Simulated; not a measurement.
`CCCCS` + `FCS` → `FCSCS` + `CCC`  (substitution at a C–C bond)

Program: an electronic-structure code. Geometries: PBE0-D4/def2-TZVP. ΔE: electronic, gas phase. CCSD(T)/CBS adds triple-zeta CCSD(T) − MP2 to the extrapolated MP2 energy (def2 sets, frozen cores). DFT in def2-TZVPP. One conformer a species, not always the lowest.

`CCCCS`:

Cartesian coordinates in Å:
```
C -0.069 -1.776 1.265
C 0.553 -0.502 0.718
C -0.270 0.118 -0.402
C 0.349 1.393 -0.940
S -0.552 2.136 -2.324
H -1.066 -1.584 1.669
H 0.538 -2.206 2.065
H -0.171 -2.531 0.481
H 0.673 0.227 1.527
H 1.563 -0.715 0.348
H -1.280 0.333 -0.035
H -0.389 -0.597 -1.222
H 1.346 1.195 -1.342
H 0.470 2.137 -0.149
H -1.695 2.373 -1.659
```

`FCS`:

```xyz
6

F    -0.333   -0.907   -1.185
C    -0.305   -0.356    0.074
S     0.109    1.384    0.068
H     0.408   -0.920    0.676
H    -1.304   -0.431    0.508
H     1.426    1.230   -0.142
```

`FCSCS`:

Z-matrix (Å, degrees):
```
C
S 1 1.778
F 1 1.379 2 112.7
H 1 1.092 2 106.9 3 119.5
H 1 1.093 2 109.6 3 -120.4
C 2 1.805 1 99.9 3 72.3
S 6 1.806 2 116.8 1 62.5
H 6 1.090 2 105.8 1 -173.8
H 6 1.091 2 109.7 1 -57.7
H 7 1.343 6 96.4 2 60.8
```

`CCC`:

Z-matrix (Å, degrees):
```
C
C 1 1.519
H 1 1.094 2 111.1
H 1 1.094 2 111.1 3 119.5
H 1 1.093 2 111.7 3 -120.3
C 2 1.519 1 112.7 3 -59.7
H 2 1.095 1 109.5 3 178.2
H 2 1.095 1 109.5 3 62.4
H 6 1.094 2 111.0 1 59.7
H 6 1.093 2 111.7 1 -180.0
H 6 1.094 2 111.1 1 -59.7
```

```csv
level,ΔE (eV)
PBE-D4,-0.06
BLYP-D4,-0.08
ωB97M-V,0.01
BHLYP,0.04
```

(1) What does CCSD(T)/CBS give? (Estimate.)

Largest T1 diagnostic among the species: 0.012.

Answers

(1) Computed: +0.02 eV. The listed levels differ from it by -0.08, -0.10, -0.01, 0.02 eV.

At CCSD(T), def2-SVP lies +0.10 eV from the extrapolated value and def2-TZVPP +0.03 eV. From r2SCAN to r2SCAN0 (25 % exact exchange), in def2-TZVPP and without D4, ΔE moves by +0.03 eV. Leaving LDA and LC-ωPBE aside and taking each functional with its dispersion term where it has one, the values, not all of them listed here, spread over 0.10 eV, from BLYP-D4 to PBE-QIDH.

CCSD(T)/CBS has its own doubt, a few kJ/mol and more with outer-core shells, so smaller differences from it don't rank the levels.

Wall times of runs on species here (6 to 15 atoms): BLYP-D4/def2-TZVPP single point (4 runs), 1.1 to 3.1 s each; PBE-D4/def2-TZVPP single point (4 runs), 1.4 to 3.8 s each; CCSD(T)/def2-SVP single point (4 runs), 0.75 to 12 s each; B97M-V/def2-TZVPP single point (4 runs), 4.9 to 15 s each; PBE0-D4/def2-TZVP relaxation (4 runs), 12 to 28 s each; PBE0-D4/def2-TZVP vibrational analysis (4 runs), 38 s to 4.7 min each. They ran on 2 to 4 threads of Arm Neoverse V1 or virtual AMD Turin (where recorded). Some hosts were shared, and the program was a development build.
